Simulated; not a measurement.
Reactions of C3H7NS, SMILES `CCNC=S`.

Computed with an electronic-structure code on PBE0-D4/def2-TZVP structures; ΔE is electronic, products minus reactants. CCSD(T)/CBS adds triple-zeta CCSD(T) − MP2 to the extrapolated MP2 energy (def2 sets, frozen cores). This one scheme is used for every species, atoms too. Double bonds are as drawn, so ΔE can hold a change between cis and trans. Functionals use def2-TZVPP. Open shells (•) are unrestricted, without spin–orbit coupling. Spin–orbit coupling would lower the free atoms: a little for C, S. One conformer a species, not always the lowest.

| reaction | MP2/CBS(def2) (eV) | PBE0-D4 (eV) |
| --- | --- | --- |
| `CCNC=S` → `C/C(S)=C/N` | 0.22 | 0.26 |
| `CCNC=S` → 3 C• + 7 H• + N• + S• | 48.38 | 48.22 |
| `CCNC=S` → `N/C=C/CS` | 0.49 | 0.51 |
| `CCNC=S` + `OC=S` → `S=COC=S` + `CCN` | 0.87 | 0.94 |
| `CCNC=S` + `OCS` → `S=COCS` + `CCN` | 0.54 | 0.56 |
| `CCNC=S` → `CNC(C)=S` | -0.10 | -0.09 |
| `CCNC=S` → `CNCC=S` | 0.99 | 1.08 |

Question: Give the CCSD(T)/CBS values in the same order. (Estimate.)

Answer: Computed: 0.24, 47.67, 0.46, 0.84, 0.50, -0.08, 0.93 eV.

Largest T1 diagnostic: 0.018, for `S=COC=S`.

Wall-clock times of runs on species here (5 to 12 atoms): PBE0-D4/def2-TZVPP single point (10 runs), 1.2 to 3.6 s each; CCSD(T)/def2-TZVPP single point (10 runs), 5 s to 3.3 min each. They ran on 2 to 4 threads of various AMD EPYC, Arm Neoverse and Intel Xeon processors (where recorded). Some hosts were shared, so the times are rough. The program was a development build.
